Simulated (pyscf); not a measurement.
HO–SiH(OH)–SiH₃ + H₂ → HO–SiH₂–OH + SiH₄, a four-centre exchange (singlet surface; Si–Si, H–H broken, H–Si, H–Si formed). Single points on ωB97X-D3(BJ)/def2-SVP structures (PySCF, gas phase). Energies in kcal/mol from the separated reactants.

Small-basis levels: PySCF, no dispersion term, spherical d functions. AM1 to PM7: differences of heats of formation from MOPAC, which are fitted to 298 K values and so differ in kind from electronic energies by zero-point and thermal terms. Cost: rough CPU time at the saddle relative to B3LYP/6-31G*, from one job on a shared machine.

| level | barrier | reaction energy | cost |
|---|---|---|---|
| HF/STO-3G | [?] | -8.7 | 0.04 |
| HF/6-31G* | [?] | -15.7 | 0.08 |
| MP2/6-31G* | 85.6 | -7.2 | 0.1 |
| SVWN5/6-31G* | 52.9 | -4.5 | 1 |
| B3LYP/STO-3G | 114.9 | -5.8 | 0.6 |
| B3LYP/3-21G | 87.3 | -5.8 | 0.8 |
| B3LYP/LANL2DZ | 89.0 | -8.6 | 0.6 |
| B3LYP/6-31G* | 74.4 | -9.1 | 1 |
| B3LYP/def2-SVP | 69.3 | -11.3 | 1 |
| AM1 | 73.3 | -16.0 | – |
| PM3 | 72.1 | +15.4 | – |
| PM7 | 134.0 | +33.9 | – |
| ωB97M-D3(BJ)/def2-TZVP | [?] | -10.0 | – |

Task: What belongs in the gaps?

Result: 
- HF/STO-3G, barrier: 150.7
- HF/6-31G*, barrier: 97.7
- ωB97M-D3(BJ)/def2-TZVP, barrier: 65.9

Against the last row the barrier runs from -13.0 (SVWN5/6-31G*) to +84.8 kcal/mol (HF/STO-3G). ωB97M-D3(BJ)/def2-TZVP has limits of its own. At the saddle there is also a short H–Si contact that neither side keeps. HO–SiH(OH)–SiH₃ lies 28.9 kcal/mol over its isomer HO–SiH₂–O–SiH₃ (electronic energy, ωB97M-D3(BJ)/def2-TZVP). This is the saddle that the search found; another between the same sides may lie lower.
